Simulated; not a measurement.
The input (input.yaml):

```yaml
crystal:
  periodic: [false, false, false]
  atoms:
    - { symbol: "N", position_ang: [2.8e-05, 1.8e-05, -2.0e-06] }
    - { symbol: H, position_ang: [0.455596, -0.45019, 0.805039] }
    - { symbol: H, position_ang: [-0.977293, 0.217317, 0.236394] }
    - { symbol: H, position_ang: [0.024073, -0.636715, -0.80767] }
    - { symbol: H, position_ang: [0.497606, 0.869569, -0.23376] }
total_charge: 1
basis:
  gaussian: { orbitals: "6-31G" }
hamiltonian:
  xc: b3lyp
  dispersion: d4
md:
  timestep: 0.5
  n_steps: 266
  ensemble: nvt_langevin
  temperature: 1000.0
  initial_velocities: maxwell_boltzmann
  seed: 230364
  friction: 0.001
```

Run as:

```bash
$ dft run input.yaml --threads 1 --pin off --max-ram 2048MiB --backend cpu --events-out ev --progress --plain --runs-dir out
```

Hardware: 1 thread of Arm Neoverse V2 (shared host).

Question: Roughly how long does this run take, and how much memory?

Answer: 63 s, with a peak of 0.07 GiB, for 267 ionic steps.
